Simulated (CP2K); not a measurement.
# C2F4 (SMILES FC(F)=C(F)F) at B3LYP/6-31G(d) (spherical functions)

Aim: the vertical ionisation energy of C2F4 at B3LYP/6-31G* (spherical functions), from 2 runs. 

The results are computed with CP2K 2026.2.

1 further run of the same task is left out (set aside as unsound or not needed).

## (1) The structure to begin with

C2F4: 6 atoms, total charge 0, spin state singlet. As SMILES, `FC(F)=C(F)F`. The coordinates come from a PBE0-D4/def2-TZVP relaxation.

Bond lengths: F1–C2 1.310 Å, C2–F3 1.310 Å, C2–C4 1.320 Å, C4–F5 1.310 Å, C4–F6 1.310 Å. Angles: F1–C2–F3 113.3°, F1–C2–C4 123.4°, F3–C2–C4 123.4°, C2–C4–F5 123.4°, C2–C4–F6 123.4°, F5–C4–F6 113.3°.

## (2) The energy at B3LYP/6-31G(d) (spherical functions)

Input file qs.inp:

```
&FORCE_EVAL
 METHOD QUICKSTEP
 &DFT
  BASIS_SET_FILE_NAME ./6_31gs.basis
  POTENTIAL_FILE_NAME POTENTIAL
  # Quickstep
  &QS
   METHOD GAPW
   EPS_DEFAULT 1.0E-10
  &END QS
  &MGRID
   CUTOFF 280
   REL_CUTOFF 50
   NGRIDS 4
  &END MGRID
  &POISSON
   PERIODIC NONE
   POISSON_SOLVER MULTIPOLE
  &END POISSON
  # self-consistent field
  &SCF
   SCF_GUESS ATOMIC
   EPS_SCF 1.0E-06
   MAX_SCF 50
   &OT
    MINIMIZER DIIS
    PRECONDITIONER FULL_ALL
   &END OT
   &OUTER_SCF
    EPS_SCF 1.0E-06
    MAX_SCF 8
   &END OUTER_SCF
  &END SCF
  # exchange and correlation
  &XC
   &XC_FUNCTIONAL
    &HYB_GGA_XC_B3LYP
    &END HYB_GGA_XC_B3LYP
   &END XC_FUNCTIONAL
   # exact exchange
   &HF
    FRACTION 0.2
    &SCREENING
     EPS_SCHWARZ 1.0E-10
    &END SCREENING
    &MEMORY
     MAX_MEMORY 1050
    &END MEMORY
   &END HF
  &END XC
  # extra output
  &PRINT
   &MOMENTS
    PERIODIC F
    REFERENCE COM
    MAX_MOMENT 1
   &END MOMENTS
   &MO_CUBES
    NLUMO 1
    NHOMO -1
    WRITE_CUBE F
   &END MO_CUBES
   &LOWDIN ON
   &END LOWDIN
   &HIRSHFELD OFF
   &END HIRSHFELD
   &MO_MOLDEN ON
    NDIGITS 8
    NLUMO 1
   &END MO_MOLDEN
  &END PRINT
 &END DFT
 &SUBSYS
  &CELL
   ABC 9.3 10 8.7
   PERIODIC NONE
  &END CELL
  &COORD
   F      5.812200     3.876150     3.649650
   C      4.845500     4.370450     4.383350
   F      4.305500     3.490050     5.189950
   C      4.454600     5.629450     4.316550
   F      4.994500     6.509950     3.510050
   F      3.487800     6.123750     5.050250
  &END COORD
  &KIND F
   BASIS_SET 6-31Gs
   POTENTIAL ALL
   LEBEDEV_GRID 194
   RADIAL_GRID 100
  &END KIND
  &KIND C
   BASIS_SET 6-31Gs
   POTENTIAL ALL
   LEBEDEV_GRID 194
   RADIAL_GRID 100
  &END KIND
 &END SUBSYS
&END FORCE_EVAL

&GLOBAL
 PROJECT qs
 RUN_TYPE ENERGY
 PRINT_LEVEL MEDIUM
&END GLOBAL
```

On the command line:

```console
$ OMP_NUM_THREADS=1 cp2k.psmp qs.inp > qs.out
```

Standard output:

```text
CP2K| version string:                                       CP2K version 2026.2
[...]
 GLOBAL| Method name                                                        CP2K
[...]
 GLOBAL| Run type                                                         ENERGY
[...]
 DFT| Spin restricted Kohn-Sham (RKS) calculation                            RKS
 DFT| Multiplicity                                                             1
[...]
 DFT| Charge                                                                   0
[...]
 FUNCTIONAL| HYB_GGA_XC_B3LYP:
[...]
 QS| Method:                                                                GAPW
[...]
 QS| Density cutoff [a.u.]:                                                140.0
[...]
 QS| Relative density cutoff [a.u.]:                                        25.0
[...]
                             - Atoms:                                          6
[...]
                             - Spherical basis functions:                     84
[...]
 Number of electrons:                                                         48
[...]
     1 OT DIIS     0.15E+00    2.3     0.41764151      -451.6369513472 -4.52E+02
[...]
     3 OT DIIS     0.15E+00    0.8     0.00000087      -475.4937188597 -3.30E-09
  *** SCF run converged in     3 steps ***
[...]
  Overlap energy of the core charge distribution:               0.00000632377293
  Self energy of the core charge distribution:               -476.47905197729517
  Core Hamiltonian energy:                                    -33.07211616647724
  Hartree energy:                                              64.64467821283620
  Exchange-correlation energy:                                -14.62318894786425
  Hartree-Fock Exchange energy:                               -10.13102152762363
[...]
                     Mulliken Population Analysis
 #  Atom  Element  Kind  Atomic population                           Net charge
       1     F        1          9.252115                             -0.252115
       2     C        2          5.495662                              0.504338
       3     F        1          9.252207                             -0.252207
       4     C        2          5.495669                              0.504331
       5     F        1          9.252178                             -0.252178
       6     F        1          9.252170                             -0.252170
 # Total charge                             48.000000                 -0.000000
[...]
  Dipole moment [Debye]
    X=  0.4117034E-03 Y= -0.1887060E-03 Z= -0.3033735E-03  Total=      0.0005451
[...]
 HOMO - LUMO gap [eV] :    7.812930
 ENERGY| Total FORCE_EVAL ( QS ) energy [hartree]           -475.493718859700834
[...]
```

It took 47 s on 1 thread of Arm Neoverse V2, shared host; peak memory 0.52 GiB.

## (3) The doublet cation

Input file job.inp:

```
&GLOBAL
    PROJECT job
    RUN_TYPE ENERGY
    PRINT_LEVEL MEDIUM
&END GLOBAL

&FORCE_EVAL
    METHOD QS
    &DFT
        BASIS_SET_FILE_NAME ./6_31gs.basis
        POTENTIAL_FILE_NAME POTENTIAL
        CHARGE 1
        MULTIPLICITY 2
        SPIN_POLARIZED T
        &QS
            METHOD GAPW
            EPS_DEFAULT 1.0E-10
        &END QS
        &MGRID
            CUTOFF 280
            REL_CUTOFF 50
            NGRIDS 4
        &END MGRID
        &POISSON
            PERIODIC NONE
            POISSON_SOLVER MULTIPOLE
        &END POISSON
        &SCF
            SCF_GUESS ATOMIC
            EPS_SCF 1.0E-06
            MAX_SCF 50
            &OT ON
                MINIMIZER DIIS
                PRECONDITIONER FULL_SINGLE_INVERSE
            &END OT
            &OUTER_SCF
                EPS_SCF 1.0E-06
                MAX_SCF 10
            &END OUTER_SCF
        &END SCF
        &XC
            &XC_FUNCTIONAL
                &HYB_GGA_XC_B3LYP
                &END HYB_GGA_XC_B3LYP
            &END XC_FUNCTIONAL
            &HF
                FRACTION 0.2
                &SCREENING
                    EPS_SCHWARZ 1.0E-10
                    SCREEN_ON_INITIAL_P F
                &END SCREENING
                &INTERACTION_POTENTIAL
                    POTENTIAL_TYPE COULOMB
                &END INTERACTION_POTENTIAL
                &MEMORY
                    MAX_MEMORY 1050
                &END MEMORY
            &END HF
        &END XC
        &PRINT
            &MOMENTS
                PERIODIC F
                REFERENCE COM
                MAX_MOMENT 1
            &END MOMENTS
            &MO_CUBES
                NLUMO 5
                NHOMO -1
                WRITE_CUBE F
            &END MO_CUBES
            &LOWDIN ON
            &END LOWDIN
            &HIRSHFELD OFF
            &END HIRSHFELD
            &MO_MOLDEN ON
                NDIGITS 8
                NLUMO 5
            &END MO_MOLDEN
        &END PRINT
    &END DFT
    &SUBSYS
        &CELL
            ABC [angstrom] 9.3 10 8.7
            PERIODIC NONE
        &END CELL
        &COORD
            F      5.812200     3.876150     3.649650
            C      4.845500     4.370450     4.383350
            F      4.305500     3.490050     5.189950
            C      4.454600     5.629450     4.316550
            F      4.994500     6.509950     3.510050
            F      3.487800     6.123750     5.050250
        &END COORD
        &KIND F
            BASIS_SET 6-31Gs
            POTENTIAL ALL
            LEBEDEV_GRID 194
            RADIAL_GRID 100
        &END KIND
        &KIND C
            BASIS_SET 6-31Gs
            POTENTIAL ALL
            LEBEDEV_GRID 194
            RADIAL_GRID 100
        &END KIND
    &END SUBSYS
&END FORCE_EVAL
```

On the command line:

```console
$ OMP_NUM_THREADS=1 cp2k.psmp job.inp > job.out
```

Standard output:

```text
CP2K| version string:                                       CP2K version 2026.2
[...]
 GLOBAL| Method name                                                        CP2K
[...]
 GLOBAL| Run type                                                         ENERGY
[...]
 DFT| Spin unrestricted (spin-polarized) Kohn-Sham calculation               UKS
 DFT| Multiplicity                                                             2
[...]
 DFT| Charge                                                                   1
[...]
 FUNCTIONAL| HYB_GGA_XC_B3LYP:
[...]
 QS| Method:                                                                GAPW
[...]
 QS| Density cutoff [a.u.]:                                                140.0
[...]
 QS| Relative density cutoff [a.u.]:                                        25.0
[...]
                             - Atoms:                                          6
[...]
                             - Spherical basis functions:                     84
[...]
 Number of electrons:                                                         24
[...]
     1 OT DIIS     0.80E-01    2.9     0.29596231      -447.7437498606 -4.48E+02
[...]
     8 OT DIIS     0.80E-01    1.5     0.00000022      -475.1310642377 -2.92E-11
  *** SCF run converged in     8 steps ***
[...]
  Overlap energy of the core charge distribution:               0.00000632377293
  Self energy of the core charge distribution:               -476.47905197729517
  Core Hamiltonian energy:                                    -34.00774073190070
  Hartree energy:                                              65.52282437903474
  Exchange-correlation energy:                                -14.30305219738453
  Hartree-Fock Exchange energy:                               -10.02999515546262
[...]
                     Mulliken Population Analysis
 #  Atom  Element  Kind  Atomic population (alpha,beta) Net charge  Spin moment
       1     F        1         4.599412     4.512085    -0.111496     0.087327
       2     C        2         2.801128     2.475770     0.723103     0.325358
       3     F        1         4.599450     4.512137    -0.111587     0.087312
       4     C        2         2.801141     2.475774     0.723086     0.325367
       5     F        1         4.599435     4.512122    -0.111557     0.087312
       6     F        1         4.599436     4.512112    -0.111548     0.087323
 # Total charge and spin       24.000000    23.000000     1.000000     1.000000
[...]
  Dipole moment [Debye]
    X=  0.4626999E-03 Y= -0.2165753E-03 Z= -0.3134334E-03  Total=      0.0005994
[...]
 HOMO - LUMO gap [eV] :    6.422630
 ENERGY| Total FORCE_EVAL ( QS ) energy [hartree]           -475.131064237734165
[...]
```

It took 3.9 min on 1 thread of Arm Neoverse V2, shared host; peak memory 0.63 GiB.

## (4) What came out

At B3LYP/6-31G* (spherical functions):

| quantity | value |
| --- | --- |
| singlet C2F4: total energy | -475.49372 Eh |
| singlet C2F4: dipole moment | 0.00 D |
| singlet C2F4: HOMO energy | -6.78 eV |
| singlet C2F4: LUMO energy | 1.03 eV |
| singlet C2F4: HOMO–LUMO gap | 7.81 eV |
| doublet cation: total energy | -475.13106 Eh |
| doublet cation: HOMO energy (highest over α and β) | -15.87 eV |
| doublet cation: LUMO energy (lowest over α and β) | -12.93 eV |
| doublet cation: ⟨S²⟩ | 0.751 |
| vertical ionisation energy (to the doublet cation) | 9.868 eV |

What this shows: The vertical ionisation energy comes to 9.87 eV (228 kcal/mol). The negative HOMO energy of the first species, 6.78 eV, lies 3.09 eV below that difference.
